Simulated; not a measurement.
Results of LDA (PAW) for Al2CdS4 (I-4, No. 82).

Numerical settings: plane-wave cutoff 520 eV, 10×10×10 k mesh, Fermi–Dirac smearing 0.01 eV, scalar-relativistic PAW data made under PBE.

Computed at the level's own relaxed cell.

Problem. What does this level give for the lattice parameter c, volume per atom and pressure derivative B′ of the bulk modulus?

Solution. 
lattice parameter c: 10.087 Å
volume per atom: 21.31 Å³/atom
pressure derivative B′ of the bulk modulus: 4.3

Note: the volume lies 6 % below that of the published cell; the bulk modulus comes from volumes at which shape and atoms were relaxed.

Static lattice: no zero-point or thermal effects.

The program is a quantum-chemistry and plane-wave code.
